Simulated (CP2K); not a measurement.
# SiPH3Cl (SMILES P[SiH]Cl) at GFN2-xTB

What is the energy change on altering one bond length of SiPH3Cl at GFN2-xTB? 

The results are computed with CP2K 2026.2.

2 further runs of the same task are left out: 2 that didn't finish.

## (1) Starting point

SiPH3Cl: 6 atoms, total charge 0, spin state doublet. SMILES: `P[SiH]Cl`. Geometry: relaxed at GFN2-xTB. This is one conformer, not always the lowest.

Bond lengths: P1–Si2 2.239 Å, Si2–Cl3 2.032 Å, P1–H4 1.386 Å, P1–H5 1.384 Å, Si2–H6 1.470 Å. Angles: P1–Si2–Cl3 109.3°, P1–Si2–H6 109.1°, Cl3–Si2–H6 106.1°, Si2–P1–H4 96.3°, Si2–P1–H5 95.0°, H4–P1–H5 92.9°.

## (2) Energy and gradient at GFN2-xTB

The input, mol.inp:

```
&GLOBAL
  PROJECT mol
  RUN_TYPE ENERGY_FORCE
  PRINT_LEVEL MEDIUM
&END GLOBAL

&FORCE_EVAL
  METHOD QUICKSTEP
  &DFT
    MULTIPLICITY 2
    UKS T
    &QS
      METHOD XTB
      EPS_DEFAULT 1.0E-10
      &XTB
        GFN_TYPE TBLITE
        &TBLITE
          METHOD GFN2
        &END TBLITE
        CHECK_ATOMIC_CHARGES F
      &END XTB
    &END QS
    &POISSON
      PERIODIC NONE
      POISSON_SOLVER ANALYTIC
    &END POISSON
    &SCF
      SCF_GUESS ATOMIC
      EPS_SCF 1.0E-06
      MAX_SCF 150
      ADDED_MOS 2
      &DIAGONALIZATION
        ALGORITHM STANDARD
      &END DIAGONALIZATION
      &MIXING
        METHOD DIRECT_P_MIXING
        ALPHA 0.4
      &END MIXING
      &SMEAR ON
        METHOD FERMI_DIRAC
        ELECTRONIC_TEMPERATURE [K] 300
      &END SMEAR
    &END SCF
    &PRINT
      &MOMENTS
        PERIODIC F
        REFERENCE COM
        MAX_MOMENT 1
      &END MOMENTS
      &MO ON
        ENERGIES T
        OCCUPATION_NUMBERS T
        NDIGITS 6
        &EACH
          QS_SCF 0
        &END EACH
        ADD_LAST NUMERIC
      &END MO
      &HIRSHFELD OFF
      &END HIRSHFELD
    &END PRINT
  &END DFT
  &SUBSYS
    &CELL
      ABC 10.9 11.2 10.5
      PERIODIC NONE
    &END CELL
    &COORD
      P      5.014760     6.195495     4.023125
      Si     5.793800     5.723835     6.068405
      Cl     6.883940     4.010285     5.992985
      H      4.016060     5.233795     4.015785
      H      4.151160     7.189715     4.450395
      H      6.725540     6.782245     6.484215
    &END COORD
  &END SUBSYS
  &PRINT
    &FORCES ON
    &END FORCES
  &END PRINT
&END FORCE_EVAL
```

Command:

```console
$ OMP_NUM_THREADS=1 cp2k.psmp -i mol.inp > mol.out 2>&1
```

The log of the run (excerpt; [...] marks lines left out):

```text
CP2K| version string:                                       CP2K version 2026.2
[...]
 GLOBAL| Method name                                                        CP2K
[...]
 GLOBAL| Run type                                                   ENERGY_FORCE
[...]
                             - Atoms:                                          6
[...]
                             - Spherical basis functions:                     30
[...]
 Number of electrons:                                                         10
[...]
  *** SCF run converged in    20 steps ***
[...]
  Fermi energy:                                                -0.32624025633595
[...]
 TB_DIPOLE| Moment [Debye]         -1.10180125       1.34210723       1.63683493
 TB_DIPOLE| Derivative [a.u.]       0.00000000       0.00000000       0.00000000
[...]
 ENERGY| Total FORCE_EVAL ( QS ) energy [hartree]            -10.321566745090506
 FORCES| Atomic forces [hartree/bohr]
 FORCES|   Atom     x               y               z               |f|
 FORCES|      1 -1.73315468E-05 -1.53580264E-04  9.16166260E-06   1.54826406E-04
 FORCES|      2  8.45339033E-04  5.57458247E-04 -3.68466004E-04   1.07755509E-03
 FORCES|      3 -1.65944245E-04 -1.98313133E-04  4.38130936E-05   2.62269286E-04
 FORCES|      4 -5.85253934E-05  3.62903143E-05  6.76578128E-05   9.65390502E-05
 FORCES|      5 -4.46251423E-05 -1.33137905E-05  5.56621433E-05   7.25736490E-05
 FORCES|      6 -5.58912705E-04 -2.28541373E-04  1.92171292E-04   6.33675293E-04
 FORCES| Sum     8.68445940E-17 -9.63042580E-17 -8.29414662E-18
 FORCES| Total atomic force                                       1.29943397E-16
[...]
```

Run time: 0.51 s. Hardware: 1 thread of Arm Neoverse N1, shared host; peak memory 0.14 GiB.

## (3) The distorted shape, same level

The input, gas.inp:

```
&GLOBAL
  PROJECT_NAME gas
  RUN_TYPE ENERGY_FORCE
  PRINT_LEVEL MEDIUM
&END GLOBAL

&FORCE_EVAL
  METHOD Quickstep
  &DFT
    MULTIPLICITY 2
    SPIN_POLARIZED T
    &QS
      METHOD XTB
      EPS_DEFAULT 1.0E-10
      &XTB
        GFN_TYPE TBLITE
        &TBLITE
          METHOD GFN2
        &END TBLITE
        CHECK_ATOMIC_CHARGES F
      &END XTB
    &END QS
    &POISSON
      PERIODIC NONE
      POISSON_SOLVER ANALYTIC
    &END POISSON
    &SCF
      SCF_GUESS ATOMIC
      EPS_SCF 1.0E-06
      MAX_SCF 150
      ADDED_MOS 2
      &DIAGONALIZATION
        ALGORITHM STANDARD
      &END DIAGONALIZATION
      &MIXING
        METHOD DIRECT_P_MIXING
        ALPHA 0.4
      &END MIXING
      &SMEAR ON
        METHOD FERMI_DIRAC
        ELECTRONIC_TEMPERATURE [K] 300
      &END SMEAR
    &END SCF
    &PRINT
      &MOMENTS
        PERIODIC F
        REFERENCE COM
        MAX_MOMENT 1
      &END MOMENTS
      &MO ON
        ENERGIES T
        OCCUPATION_NUMBERS T
        NDIGITS 6
        &EACH
          QS_SCF 0
        &END EACH
        ADD_LAST NUMERIC
      &END MO
      &HIRSHFELD OFF
      &END HIRSHFELD
    &END PRINT
  &END DFT
  &SUBSYS
    &CELL
      ABC 11.1 11.3 11.2
      PERIODIC NONE
    &END CELL
    &COORD
      P      4.978424     6.328038     4.015189
      Si     6.030136     5.691292     6.776341
      Cl     7.120276     3.977742     6.700921
      H      3.979724     5.366338     4.007849
      H      4.114824     7.322258     4.442459
      H      6.961876     6.749702     7.192151
    &END COORD
  &END SUBSYS
  &PRINT
    &FORCES ON
    &END FORCES
  &END PRINT
&END FORCE_EVAL
```

Command:

```console
$ OMP_NUM_THREADS=1 cp2k.psmp -i gas.inp -o gas.out
```

The log of the run (excerpt; [...] marks lines left out):

```text
CP2K| version string:                                       CP2K version 2026.2
[...]
 GLOBAL| Method name                                                        CP2K
[...]
 GLOBAL| Run type                                                   ENERGY_FORCE
[...]
                             - Atoms:                                          6
[...]
                             - Spherical basis functions:                     30
[...]
 Number of electrons:                                                         10
[...]
  *** SCF run converged in    26 steps ***
[...]
  Fermi energy:                                                -0.32724040532144
[...]
 TB_DIPOLE| Moment [Debye]         -1.05345759       1.24060556       2.13902450
 TB_DIPOLE| Derivative [a.u.]       0.00000000       0.00000000       0.00000000
[...]
 ENERGY| Total FORCE_EVAL ( QS ) energy [hartree]            -10.280156279047688
 FORCES| Atomic forces [hartree/bohr]
 FORCES|   Atom     x               y               z               |f|
 FORCES|      1  1.34419543E-02 -5.16435273E-03  1.76497157E-02   2.27786993E-02
 FORCES|      2 -1.40475678E-02  3.82254729E-03 -2.18617681E-02   2.62656227E-02
 FORCES|      3  1.32554161E-03  2.53447292E-03  4.56145141E-04   2.89632214E-03
 FORCES|      4 -1.76159193E-03  1.03964024E-04  1.77940804E-03   2.50605419E-03
 FORCES|      5 -2.50299235E-03  8.55168627E-05  1.80910850E-03   3.08952381E-03
 FORCES|      6  3.54465612E-03 -1.38214836E-03  1.67390715E-04   3.80827268E-03
 FORCES| Sum     1.10588622E-16  8.34835673E-17  2.74032099E-17
 FORCES| Total atomic force                                       1.41245478E-16
[...]
```

It took 0.55 s on 1 thread of Arm Neoverse N1, shared host; peak memory 0.14 GiB.

## (4) What came out

At GFN2-xTB:

```
                                                          quantity         value
                                         first shape: total energy  -10.32157 Eh
            first shape: dipole moment (from atomic charges alone)        2.39 D
                   first shape: HOMO energy (highest over α and β)      -9.09 eV
                    first shape: LUMO energy (lowest over α and β)      -8.67 eV
                             first shape: largest force on an atom    0.055 eV/Å
                                     distorted shape: total energy  -10.28016 Eh
        distorted shape: dipole moment (from atomic charges alone)        2.69 D
               distorted shape: HOMO energy (highest over α and β)      -9.11 eV
                distorted shape: LUMO energy (lowest over α and β)      -8.70 eV
                         distorted shape: largest force on an atom    1.351 eV/Å
energy change with the P1–Si2 bond stretched from 2.239 to 3.022 Å      1.127 eV
```

In words: With the P1–Si2 bond stretched from 2.239 to 3.022 Å the energy rises by 1.13 eV (109 kJ/mol). The dipole (first shape) comes from point charges on the atoms alone, without atomic dipoles, so it is partial. The dipole (distorted shape) comes from point charges on the atoms alone, without atomic dipoles, so it is partial.
